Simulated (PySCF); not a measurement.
Species: methyl propanoate, C₄H₈O₂.
SMILES with atom numbers: `[CH3:1][CH2:2][C:3](=[O:4])[O:5][CH3:6]` (hydrogens: H7, H8, H9 on C1; H10, H11 on C2; H12, H13, H14 on C6)

The same species was optimised twice, with GFN2-xTB and with PBE0-D3(BJ)/def2-SVP (PySCF), and the same property calculations (PySCF, gas phase) were run on both structures.

```json
{"coordinate": "C1–C2 (Å)", "GFN2-xTB": "1.522", "PBE0-D3(BJ)/def2-SVP": "1.515", "change": "-0.007"}
{"coordinate": "C2–C3 (Å)", "GFN2-xTB": "1.512", "PBE0-D3(BJ)/def2-SVP": "1.506", "change": "-0.006"}
{"coordinate": "O5–C6 (Å)", "GFN2-xTB": "1.421", "PBE0-D3(BJ)/def2-SVP": "1.416", "change": "-0.005"}
{"coordinate": "C3–O5 (Å)", "GFN2-xTB": "1.343", "PBE0-D3(BJ)/def2-SVP": "1.340", "change": "-0.003"}
{"coordinate": "C3=O4 (Å)", "GFN2-xTB": "1.201", "PBE0-D3(BJ)/def2-SVP": "1.203", "change": "+0.002"}
{"coordinate": "C1–C2–C3 (°)", "GFN2-xTB": "111.9", "PBE0-D3(BJ)/def2-SVP": "113.0", "change": "+1.1"}
{"coordinate": "C2–C3–O5 (°)", "GFN2-xTB": "110.5", "PBE0-D3(BJ)/def2-SVP": "111.2", "change": "+0.7"}
{"coordinate": "C2–C3–O4 (°)", "GFN2-xTB": "126.1", "PBE0-D3(BJ)/def2-SVP": "125.6", "change": "-0.5"}
{"coordinate": "O4–C3–O5 (°)", "GFN2-xTB": "123.4", "PBE0-D3(BJ)/def2-SVP": "123.2", "change": "-0.2"}
{"coordinate": "C3–O5–C6 (°)", "GFN2-xTB": "116.1", "PBE0-D3(BJ)/def2-SVP": "115.9", "change": "-0.2"}
{"coordinate": "C1–C2–C3–O4 (°)", "GFN2-xTB": "0", "PBE0-D3(BJ)/def2-SVP": "-4", "change": "-4"}
{"coordinate": "C2–C3–O5–C6 (°)", "GFN2-xTB": "180", "PBE0-D3(BJ)/def2-SVP": "179", "change": "-1"}
```

Rotational constants: A = 9591, B = 2163, C = 1825 MHz (GFN2-xTB) against A = 9612, B = 2161, C = 1825 MHz (PBE0-D3(BJ)/def2-SVP). Atoms that the bonding makes alike are paired by their places after alignment.

On the GFN2-xTB structure: HOMO (eV) -7.97 [PBE0/pcSseg-1]; LUMO (eV) 0.48 [PBE0/pcSseg-1]; dipole (D) 1.75 [PBE0/pcSseg-1]; GIAO shielding of C1 (ppm) 176.3 [PBE0/pcSseg-1]; GIAO shielding of C2 (ppm) 156.7 [PBE0/pcSseg-1]; GIAO shielding of C3 (ppm) 5.7 [PBE0/pcSseg-1]; GIAO shielding of O4 (ppm) -102.5 [PBE0/pcSseg-1]; GIAO shielding of O5 (ppm) 149.0 [PBE0/pcSseg-1]; GIAO shielding of C6 (ppm) 133.3 [PBE0/pcSseg-1].

Question: What do these properties become on the PBE0-D3(BJ)/def2-SVP structure?

Answer: 
```csv
property,level,on GFN2-xTB,on PBE0-D3(BJ)/def2-SVP,change
HOMO (eV),PBE0/pcSseg-1,-7.97,-7.96,+0.01
LUMO (eV),PBE0/pcSseg-1,0.48,0.46,-0.02
dipole (D),PBE0/pcSseg-1,1.75,1.76,+0.01
"energy, GFN2-xTB geometry as zero (kcal/mol)",PBE0/pcSseg-1,0.0,-0.1,-0.1
GIAO shielding of C1 (ppm),PBE0/pcSseg-1,176.3,174.8,-1.5
GIAO shielding of C2 (ppm),PBE0/pcSseg-1,156.7,156.1,-0.6
GIAO shielding of C3 (ppm),PBE0/pcSseg-1,5.7,5.5,-0.2
GIAO shielding of O4 (ppm),PBE0/pcSseg-1,-102.5,-105.3,-2.8
GIAO shielding of O5 (ppm),PBE0/pcSseg-1,149.0,150.4,+1.4
GIAO shielding of C6 (ppm),PBE0/pcSseg-1,133.3,132.7,-0.6
```

The heavy atoms differ by 0.022 Å rms after alignment. Among bonds between heavy atoms C1–C2 and C2–C3 change most and about equally (-0.007 to -0.006 Å). Changes are differences of the printed values. Neither structure is proved a minimum here.

The values belong to the conformer `[CH3:1][CH2:2][C:3](=[O:4])[O:5][CH3:6]`: C1–C2–C3–O4 -4°, C2–C3–O5–C6 179°.

Wall time of the runs with 14 atoms in the input: PBE0/pcSseg-1 NMR shielding (2 runs), 8.8 to 9.2 s each; PBE0-D3(BJ)/def2-SVP geometry optimisation, 37 s. They ran on one thread (processor not recorded). Each time covers all that its run computed.
